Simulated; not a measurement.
Input for the program: R-CCSD(T)/aug-cc-pVDZ on CHN (SMILES C#N).

Input:
```yaml
crystal:
  periodic: [false, false, false]
  atoms:
    - {symbol: C, position_ang: [-0.14639262, 0.29571327, 3.63620082]}
    - {symbol: N, position_ang: [0.16735983, 0.56688222, 4.70576770]}
    - {symbol: H, position_ang: [-0.43601679, 0.04031337, 2.62884952]}
basis:
  gaussian:
    orbitals: aug-cc-pVDZ
magnetization: {spin_polarized: false}
correlation: {method: ccsd_t, electrons: outside_noble_gas}
scf: {lower_state_search: off}
```

Program output:

```
WARN dft: RAYON_NUM_THREADS=1 ignored (pool sized by the plan → 1); use --threads N
Functional definition: HF
these checks for a lower state are left out or cut short: stability, starts, cluster_reference, orbital_swaps, neighbouring_geometries, increment
integrals: 0.02 GiB planned
555 factors; integrals over basis functions are off by at most 9.6e-4 eV
mean field: 0.07 GiB planned
mean field evaluation 1: about -2525.6516 eV, gradient 2.8e1 eV
mean field evaluation 2: about -2525.6545 eV, gradient 2.8e1 eV
mean field evaluation 4: about -2527.5766 eV, gradient 2.6e0 eV
mean field evaluation 8: about -2527.6070 eV, gradient 1.5e-4 eV
mean field -2527.60695726 eV, -92.8878424057 hartree, gradient 1.4e-6 eV, S^2 0.000000; 0 other end points of the search recorded, 0 dependent functions left out
2 core orbitals not correlated
reference -2527.60695726 eV, -92.8878424057 hartree; 5, 5 occupied and 48, 48 virtual orbitals, 555 factors
second order -7.97903658 eV of doubles, -0.00000000 eV of singles
coupled cluster: 0.10 GiB planned
cycle   1  -7.86207742 eV  change    1.2e-1 eV  update   7.6e-2
cycle   2  -8.14012974 eV  change   -2.8e-1 eV  update   2.4e-2
cycle   3  -8.20931205 eV  change   -6.9e-2 eV  update   1.2e-2
cycle   4  -8.21079397 eV  change   -1.5e-3 eV  update   3.1e-3
cycle   5  -8.21393956 eV  change   -3.1e-3 eV  update   1.2e-3
cycle   6  -8.21430961 eV  change   -3.7e-4 eV  update   2.6e-4
cycle   7  -8.21433984 eV  change   -3.0e-5 eV  update   7.0e-5
cycle   8  -8.21438515 eV  change   -4.5e-5 eV  update   1.9e-5
cycle   9  -8.21439110 eV  change   -6.0e-6 eV  update   5.6e-6
perturbative correction -0.35927782 eV, -0.0132032164 hartree
Total energy: -2536.18062618 eV, -93.2029189270 hartree
Checks for a lower state left out: stability, starts, cluster_reference, orbital_swaps, neighbouring_geometries, increment
```

The calculation finished and met its thresholds.

Cost: around 0.8 core-seconds (rough).
